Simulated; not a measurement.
**P2: interaction energy of a dimer with the counterpoise correction in Python**

How strongly do two molecules of P2 bind, and how much of that is basis error? A script is to give the interaction energy of a dimer with the counterpoise correction; the system is P2.

All numbers are computed with an electronic-structure code through its Python package. Level of theory: MP2/cc-pVDZ.

### Step 1. The structure

Bond lengths: P1–P2 2.130 Å.

No structure file is read: the coordinates are typed or built in the script.

### Step 2. The code

File dimer_p2.py:

```python
'''Interaction energy of two P2 molecules, with the counterpoise correction.'''

import dft as az

FIRST = [
    ('P', (0.0, 0.0, -1.065)),
    ('P', (0.0, 0.0, 1.065)),
]
SECOND = [
    ('P', (-2.9993, -1.8639, 0.3468)),
    ('P', (-4.188, -0.3341, 1.2321)),
]

def energy(atoms, ghosts=()):
    molecule = az.Crystal.molecule()
    for symbol, xyz in atoms:
        molecule = molecule.atom(symbol, xyz)
    calc = (
        molecule.calculation()
        .basis(gaussian='cc-pVDZ')
        .correlation('MP2')
    )
    deck = calc.input()
    if ghosts:
        deck = deck.set(az.key.basis.gaussian.ghost_atoms, [{'symbol': s, 'position_ang': list(xyz)} for s, xyz in ghosts])
    return az.Session.from_dict(deck).plan().execute().report['free_energy_ev']

# monomers in their own basis and in the basis of the dimer
both = energy(FIRST + SECOND)
alone = energy(FIRST) + energy(SECOND)
ghosted = energy(FIRST, SECOND) + energy(SECOND, FIRST)
print(f'dimer {both:.6f} eV')
print(f'interaction, uncorrected   {96.485332 * (both - alone):8.3f} kJ/mol')
print(f'interaction, counterpoise  {96.485332 * (both - ghosted):8.3f} kJ/mol')
print(f'basis-set superposition    {96.485332 * (alone - ghosted):8.3f} kJ/mol')
```

### Step 3. What the engine is handed

The engine receives this input (first run):

```yaml
crystal:
  periodic: [false, false, false]
  atoms:
    - { symbol: P, position_ang: [0.0, 0.0, -1.065] }
    - { symbol: P, position_ang: [0.0, 0.0, 1.065] }
    - { symbol: P, position_ang: [-2.9993, -1.8639, 0.3468] }
    - { symbol: P, position_ang: [-4.188, -0.3341, 1.2321] }
basis:
  gaussian:
    orbitals: cc-pVDZ
correlation:
  method: mp2
```

### Step 4. The run

Started as:

```
python dimer_p2.py
```

The program printed:

```text
dimer -37098.928659 eV
interaction, uncorrected      5.883 kJ/mol
interaction, counterpoise    11.649 kJ/mol
basis-set superposition       5.766 kJ/mol
```

Wall time 11 s (1 thread of Arm Neoverse N1, shared host); peak memory 0.22 GiB.

### Step 5. Inputs of later runs

The engine's inputs for some of the other runs:

Run 3, against run 1:

```diff
@@ -4,2 +3,0 @@
-    - { symbol: P, position_ang: [0.0, 0.0, -1.065] }
-    - { symbol: P, position_ang: [0.0, 0.0, 1.065] }
```

Run 4, against run 1:

```diff
@@ -6,2 +5,0 @@
-    - { symbol: P, position_ang: [-2.9993, -1.8639, 0.3468] }
-    - { symbol: P, position_ang: [-4.188, -0.3341, 1.2321] }
@@ -10,0 +9,3 @@
+    ghost_atoms:
+      - { symbol: P, position_ang: [-2.9993, -1.8639, 0.3468] }
+      - { symbol: P, position_ang: [-4.188, -0.3341, 1.2321] }
```

Run 5, against run 1:

```diff
@@ -4,2 +3,0 @@
-    - { symbol: P, position_ang: [0.0, 0.0, -1.065] }
-    - { symbol: P, position_ang: [0.0, 0.0, 1.065] }
@@ -10,0 +9,3 @@
+    ghost_atoms:
+      - { symbol: P, position_ang: [0.0, 0.0, -1.065] }
+      - { symbol: P, position_ang: [0.0, 0.0, 1.065] }
```

### Step 6. The engine's runs

From the records of these 5 runs:

```tsv
run	system	ghost atoms	energy (eV)	iterations in all	CPU time (s)
1	P4	not set	-37098.9287	61	5.7
2	P2	not set	-18549.4949	29	0.56
3	P2	not set	-18549.4948	28	0.55
4	P2	a list of 2	-18549.5273	25	1.8
5	P2	a list of 2	-18549.5221	16	1.2
```

Totals carry meaning only in balanced differences at one level of theory.

### Step 7. Outcome

| quantity | value |
| --- | --- |
| interaction energy, uncorrected | 5.883 kJ/mol |
| interaction energy, counterpoise | 11.649 kJ/mol |
| runs compared | 5 |

What this shows: The pair is unbound at this geometry and level. Uncorrected it is 5.883 kJ/mol, with the counterpoise correction 11.649 kJ/mol; the difference, 5.77 kJ/mol, is the superposition error. The pose is repulsive. The dimer is a generated trial pose of unrelaxed monomers, not a minimum, so the figure is no binding energy, and the basis set is small. The spin state was assumed, and another may lie lower.
